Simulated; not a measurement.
**A relaxation, step by step**

CH₅NO₂S, closed shell, PBE0-D4/def2-TZVP. Settings:

```yaml
hamiltonian: {xc: pbe0, dispersion: d4}
relax: {f_tol: 0.005, max_steps: 200}
```

Start, a step off a saddle point along its unstable mode:

H1  (-1.513, 0.282, -0.183)
O2  (0.024, 0.520, 1.271)
C3  (1.092, 0.200, 0.785)
O4  (2.259, 0.445, 1.416)
S5  (1.346, -0.607, -0.751)
H6  (0.027, -0.543, -0.976)
N7  (-1.440, -0.292, -1.041)
H8  (2.012, 0.903, 2.243)
H9  (-2.010, -1.120, -0.895)
H10  (-1.796, 0.212, -1.869)
(Å)

```json
{"step": "1", "energy less the last (meV)": "312.5", "largest force component (eV/Å)": "2.738"}
{"step": "2", "energy less the last (meV)": "55.1", "largest force component (eV/Å)": "0.598"}
{"step": "3", "energy less the last (meV)": "26.6", "largest force component (eV/Å)": "0.339"}
{"step": "4", "energy less the last (meV)": "5.6", "largest force component (eV/Å)": "0.175"}
{"step": "5", "energy less the last (meV)": "2.0", "largest force component (eV/Å)": "0.111"}
{"step": "6", "energy less the last (meV)": "1.1", "largest force component (eV/Å)": "0.127"}
{"step": "7 (rejected trial)", "energy less the last (meV)": "2.8", "largest force component (eV/Å)": "0.148"}
{"step": "8", "energy less the last (meV)": "0.1", "largest force component (eV/Å)": "0.031"}
{"step": "9 (rejected trial)", "energy less the last (meV)": "0.1", "largest force component (eV/Å)": "0.049"}
{"step": "10", "energy less the last (meV)": "0.0", "largest force component (eV/Å)": "0.002"}
{"step": "11", "energy less the last (meV)": "0.0", "largest force component (eV/Å)": "0.003"}
```

Step 4, positions (Å) and forces (eV/Å):

```csv
atom,x,y,z,Fx,Fy,Fz
H1,-1.527,0.170,-0.208,-0.021,-0.010,-0.016
O2,0.096,0.632,1.180,0.006,0.048,-0.051
C3,1.175,0.250,0.799,-0.015,-0.091,0.175
O4,2.295,0.436,1.514,0.006,0.029,-0.038
S5,1.522,-0.626,-0.675,-0.032,0.029,-0.049
H6,0.178,-0.609,-1.060,0.113,-0.020,-0.002
N7,-1.585,-0.329,-1.092,-0.038,0.006,0.001
H8,2.025,0.907,2.316,0.008,-0.004,-0.023
H9,-2.206,-1.120,-0.980,-0.010,0.009,0.000
H10,-1.973,0.288,-1.793,-0.016,0.003,0.004
```

Step 5, positions (Å) and forces (eV/Å):

```csv
atom,x,y,z,Fx,Fy,Fz
H1,-1.586,0.173,-0.213,0.030,-0.032,-0.020
O2,0.115,0.647,1.176,0.034,-0.020,-0.014
C3,1.193,0.249,0.810,-0.087,0.070,0.111
O4,2.311,0.432,1.528,0.014,-0.026,-0.039
S5,1.546,-0.620,-0.667,-0.019,-0.039,-0.060
H6,0.215,-0.618,-1.064,0.069,0.035,0.058
N7,-1.612,-0.329,-1.096,-0.002,0.018,-0.021
H8,2.043,0.909,2.327,-0.005,-0.001,-0.024
H9,-2.228,-1.126,-0.998,-0.021,0.000,0.009
H10,-1.996,0.284,-1.804,-0.012,-0.004,0.001
```

Step 10, positions (Å) and forces (eV/Å):

| atom | x | y | z | Fx | Fy | Fz |
| --- | --- | --- | --- | --- | --- | --- |
| H1 | -1.566 | 0.153 | -0.222 | 0.001 | -0.001 | -0.001 |
| O2 | 0.114 | 0.636 | 1.187 | -0.002 | 0.000 | 0.000 |
| C3 | 1.193 | 0.246 | 0.819 | 0.002 | 0.000 | 0.001 |
| O4 | 2.315 | 0.441 | 1.527 | 0.001 | -0.001 | -0.002 |
| S5 | 1.553 | -0.627 | -0.657 | 0.000 | 0.001 | 0.002 |
| H6 | 0.231 | -0.620 | -1.059 | 0.000 | -0.001 | -0.002 |
| N7 | -1.623 | -0.333 | -1.112 | 0.000 | 0.000 | 0.000 |
| H8 | 2.052 | 0.924 | 2.323 | -0.002 | 0.001 | 0.000 |
| H9 | -2.253 | -1.118 | -1.009 | 0.000 | 0.001 | 0.000 |
| H10 | -2.016 | 0.299 | -1.798 | 0.000 | 0.000 | 0.002 |

Last step (11):

| atom | x (Å) | y (Å) | z (Å) |
| --- | --- | --- | --- |
| H1 | -1.5618 | 0.1504 | -0.2203 |
| O2 | 0.1123 | 0.6349 | 1.1850 |
| C3 | 1.1920 | 0.2461 | 0.8181 |
| O4 | 2.3136 | 0.4415 | 1.5268 |
| S5 | 1.5541 | -0.6284 | -0.6573 |
| H6 | 0.2323 | -0.6221 | -1.0601 |
| N7 | -1.6222 | -0.3330 | -1.1116 |
| H8 | 2.0500 | 0.9250 | 2.3227 |
| H9 | -2.2547 | -1.1161 | -1.0088 |
| H10 | -2.0155 | 0.3016 | -1.7946 |

The run took about 25 s on 4 CPU threads of an Arm Neoverse V2 (shared host).
